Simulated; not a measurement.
Relative stability

Two relaxed structures of C₂H₃NS, singlet (PBE0-D4/def2-TZVP; forces vanish, vibrations not checked).

A:

N1  (-0.097, 1.052, 0.969)
C2  (0.045, 0.028, 0.334)
C3  (0.273, -1.012, -0.431)
S4  (-0.810, -1.346, -1.778)
H5  (1.069, -1.701, -0.179)
H6  (-0.736, 1.028, 1.760)
H7  (-0.046, -0.848, -2.770)
(Å)

B:

N1  (-0.132, 1.006, 1.220)
C2  (-0.241, -1.074, -1.818)
C3  (0.172, -0.703, -0.748)
S4  (0.846, -0.287, 0.731)
H5  (0.397, 1.862, 1.305)
H6  (-0.631, 0.794, 2.073)
H7  (-0.616, -1.393, -2.762)
(Å)

Computed with an electronic-structure code (basis: def2-TZVPP); correlated methods freeze the cores. B3LYP uses VWN-RPA correlation.

Task: Which structure is lower at CCSD(T), and by how much? (To be estimated.)

Result: Computed: A, by 0.886 eV (electronic energy, against the other). By their contacts, A is C₂H₃NS (N=C=CS) and B is C₂H₃NS (C#CSN).

All methods give the same order:

```csv
method,E(B) − E(A) (eV)
PBE-D4,1.036
r2SCAN-D4,1.034
PBE0-D4,1.011
B3LYP-D4,0.978
wB97M-V,0.911
HF,0.943
MP2,0.799
CCSD,0.882
CCSD(T),0.886
```

T1 diagnostic: at most 0.015.

For scale, one of the runs: CCSD(T)/def2-TZVPP, 177 basis functions, launched by `dft run in.yaml --threads 2 --pin off --events-out ev --progress --plain --max-ram 4352MiB`. The run took 35 s on 2 CPU threads of an Arm Neoverse V2 (shared host), with 1.6 GiB of host memory at its peak.
